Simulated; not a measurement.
**Loss of CH4: C3H7O → C2H3O + CH4**

Species: C3H7O `[CH2]COC`, doublet; C2H3O `C=C[O]`, doublet; CH4 (methane) `C`, singlet. 

Shapes, held fixed at every level: PBE0-D4/def2-TZVP. Flexible molecules stand in one conformer, not always the lowest. Programs: an electronic-structure code. The zero-point and thermal change to 298 K, harmonic and unscaled (PBE0-D4/def2-TZVP), is -10.8 kJ/mol.

(1) Estimate ΔH(298 K) of this reaction.

## Answers

(1) B2PLYP/def2-TZVPP gives ΔH(298 K) = -60.5 kJ/mol; the levels span -78.5 to -41.4. The median of the levels is -49.6. No measured value is set beside it here. Spin contamination: C2H3O (⟨S²⟩ up to 0.92). Open shells run unrestricted unless RO is named. Core time is wall time times threads, on shared x86 and Arm servers, and rough.

```csv
level,kind,ΔH(298 K) (kJ/mol),core time (sum over the molecules)
HF/def2-TZVPP,Hartree–Fock,-78.5,–
r2SCAN-D4/def2-TZVPP,meta-GGA,-51.3,39 s
BHLYP-D4/def2-TZVPP,global hybrid,-49.6,31 s
PBE0-D4/def2-TZVPP,global hybrid,-41.4,34 s
r2SCAN0-D4/def2-TZVPP,global hybrid,-41.4,39 s
wB97X-V/def2-TZVPP,range-separated hybrid,-45.0,62 s
B2PLYP/def2-TZVPP,double hybrid,-60.5,35 s
```

Timing: 24 timed runs behind this (inputs of 5 to 11 atoms) took 0.25 s to 6.3 min of wall time each (median 4.6 s), on 2 threads (processor not recorded), plus one NVIDIA H100 GPU for one of the runs. Some GPUs were shared, and the program was a development build.
